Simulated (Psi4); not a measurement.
# [BPH4]− (SMILES [BH2-]P): UPBE0/6-31G(d) (spherical functions, sweep point 4)

What is the energy change on altering one bond length of [BPH4]− at UPBE0/6-31G* (spherical functions, sweep point 4)? 

The results are computed with Psi4 1.11.

## 1. The system as given

The species is [BPH4]− (6 atoms), meant as a doublet with charge -1. SMILES: `[BH2-]P`. The shape is that of a GFN2-xTB optimisation.

Bond lengths: B1–P2 1.844 Å, B1–H3 1.195 Å, B1–H4 1.190 Å, P2–H5 1.440 Å, P2–H6 1.441 Å. Angles: B1–P2–H5 104.9°, B1–P2–H6 105.2°, P2–B1–H3 122.3°, P2–B1–H4 117.6°, H5–P2–H6 84.4°, H3–B1–H4 120.1°.

## 2. A single-point energy at UPBE0/6-31G(d) (spherical functions, sweep point 4)

Input file bh4p.in:

```
memory 1600 MB

molecule {
  -1 2
  B      0.058330    -0.904490    -0.063420
  P      0.594500     0.859390    -0.069700
  H     -1.074820    -1.226640     0.137320
  H      0.887520    -1.733390    -0.266300
  H     -0.421990     1.553630    -0.816460
  H     -0.043540     1.451500     1.078550
  symmetry c1
}

set reference uks
set puream true
set scf_type pk
set dft_radial_points 99
set dft_spherical_points 590
set maxiter 150

e_tot, wfn = energy("pbe0/6-31G*", return_wfn=True)
```

Launch:

```
$ psi4 -i bh4p.in -o bh4p.out -n 1
```

bh4p.out:

```text
[...]
  Running in c1 symmetry.
[...]
  Nuclear repulsion =   46.180807373407774
[...]
  Multiplicity = 2
[...]
  Nalpha       = 13
  Nbeta        = 12
[...]
    Number of basis functions: 40
[...]
   @UKS iter   1:  -368.18916012090449   -2.69353e-01   1.16787e-02 ADIIS/DIIS
[...]
   @UKS iter   9:  -368.36640239640263   -7.09451e-09   3.01990e-07 DIIS
[...]
   @S^2 Observed:                7.549251258E-01
[...]
    Orbital Energies [Eh]
    ---------------------
    Alpha Occupied:
       1A    -76.964930     2A     -6.504139     3A     -6.366426
       4A     -4.502788     5A     -4.501399     6A     -4.496973
       7A     -0.432247     8A     -0.264824     9A     -0.164904
      10A     -0.142483    11A     -0.102100    12A     -0.025879
      13A      0.066502
    Alpha Virtual:
      14A      0.267496    15A      0.293099    16A      0.333104
      17A      0.400523    18A      0.408314    19A      0.512791
      20A      0.531917    21A      0.555894    22A      0.589650
      23A      0.659841    24A      0.701870    25A      0.736320
[...]
  @UKS Final Energy:  -368.36640239640263
   => Energetics <=
    Nuclear Repulsion Energy =             46.1808073734077738
    One-Electron Energy =                -604.8125653862952049
    Two-Electron Energy =                 212.0934599242873162
    DFT Exchange-Correlation Energy =     -21.8281043078025192
    Empirical Dispersion Energy =           0.0000000000000000
    VV10 Nonlocal Energy =                  0.0000000000000000
    Total Energy =                       -368.3664023964025773
[...]
 Multipole Moments:
 ------------------------------------------------------------------------------------
     Multipole            Electronic (a.u.)      Nuclear  (a.u.)        Total (a.u.)
 ------------------------------------------------------------------------------------
 L = 1.  Multiply by 2.5417464519 to convert [e a0] to [Debye]
 Dipole X            :          2.0186810           -1.9647676            0.0539134
 Dipole Y            :          1.4787553           -0.5670128            0.9117425
 Dipole Z            :         -0.3196166            0.3604188            0.0408022
 Magnitude           :                                                    0.9142460
[...]
```

Run time: 9.3 s. Hardware: 1 thread of Intel Xeon Platinum 8488C (Sapphire Rapids), shared host; peak memory 0.59 GiB.

## 3. The distorted shape at the same level

Input file calc.in:

```
memory 1600 MB

molecule mol {
  -1 2
  B     -0.356261    -0.490044     0.038019
  P      0.179909     1.273836     0.031739
  H     -1.489411    -0.812194     0.238759
  H      0.887520    -1.733390    -0.266300
  H     -0.836581     1.968076    -0.715021
  H     -0.458131     1.865946     1.179989
  symmetry c1
}

set reference uks
set puream true
set scf_type pk
set dft_radial_points 99
set dft_spherical_points 590
set maxiter 150

energy_value = energy('pbe0/6-31G*')
```

Launch:

```
$ psi4 -n 1 calc.in calc.out
```

calc.out:

```text
[...]
  Running in c1 symmetry.
[...]
  Nuclear repulsion =   44.873264460099001
[...]
  Multiplicity = 2
[...]
  Nalpha       = 13
  Nbeta        = 12
[...]
    Number of basis functions: 40
[...]
   @UKS iter   1:  -368.14689006785255   -3.42784e-01   1.10580e-02 DIIS/ADIIS
[...]
   @UKS iter  10:  -368.31182572452428   -1.75598e-08   4.71874e-07 DIIS
[...]
   @S^2 Observed:                7.614185302E-01
[...]
    Orbital Energies [Eh]
    ---------------------
    Alpha Occupied:
       1A    -76.980569     2A     -6.563227     3A     -6.382187
       4A     -4.518460     5A     -4.517111     6A     -4.512807
       7A     -0.447715     8A     -0.259750     9A     -0.179397
      10A     -0.159059    11A     -0.063466    12A     -0.036859
      13A      0.050212
    Alpha Virtual:
      14A      0.246033    15A      0.256476    16A      0.282879
      17A      0.339324    18A      0.397732    19A      0.501930
      20A      0.519845    21A      0.549170    22A      0.563297
      23A      0.679210    24A      0.688384    25A      0.781588
[...]
  @UKS Final Energy:  -368.31182572452428
   => Energetics <=
    Nuclear Repulsion Energy =             44.8732644600990014
    One-Electron Energy =                -601.8255205770478824
    Two-Electron Energy =                 210.3852919492298099
    DFT Exchange-Correlation Energy =     -21.7448615568052119
    Empirical Dispersion Energy =           0.0000000000000000
    VV10 Nonlocal Energy =                  0.0000000000000000
    Total Energy =                       -368.3118257245243399
[...]
 Multipole Moments:
 ------------------------------------------------------------------------------------
     Multipole            Electronic (a.u.)      Nuclear  (a.u.)        Total (a.u.)
 ------------------------------------------------------------------------------------
 L = 1.  Multiply by 2.5417464519 to convert [e a0] to [Debye]
 Dipole X            :          1.2600669           -1.5931376           -0.3330708
 Dipole Y            :          2.4120808           -0.9385128            1.4735680
 Dipole Z            :         -0.1242500            0.2694912            0.1452412
 Magnitude           :                                                    1.5177068
[...]
```

Run time: 9.3 s. Hardware: 1 thread of Intel Xeon Platinum 8488C (Sapphire Rapids), shared host; peak memory 0.59 GiB.

## 4. Summary of results

At UPBE0/6-31G* (spherical functions, sweep point 4):

| quantity | value |
| --- | --- |
| first shape: total energy | -368.36640 Eh |
| first shape: HOMO energy (highest over α and β) | 1.81 eV |
| first shape: LUMO energy (lowest over α and β) | 5.32 eV |
| first shape: ⟨S²⟩ | 0.755 |
| distorted shape: total energy | -368.31183 Eh |
| distorted shape: HOMO energy (highest over α and β) | 1.37 eV |
| distorted shape: LUMO energy (lowest over α and β) | 4.99 eV |
| distorted shape: ⟨S²⟩ | 0.761 |
| energy change with the B1–H4 bond stretched from 1.190 to 1.785 Å | 1.485 eV |

In words: With the B1–H4 bond stretched from 1.190 to 1.785 Å the energy rises by 1.49 eV (34 kcal/mol). The first shape isn't relaxed at this level, so the change isn't measured from a minimum. The HOMO (first shape) lies at positive energy, 1.81 eV; only total energies tell whether the electron is bound. The HOMO (distorted shape) lies at positive energy, 1.37 eV; only total energies tell whether the electron is bound.
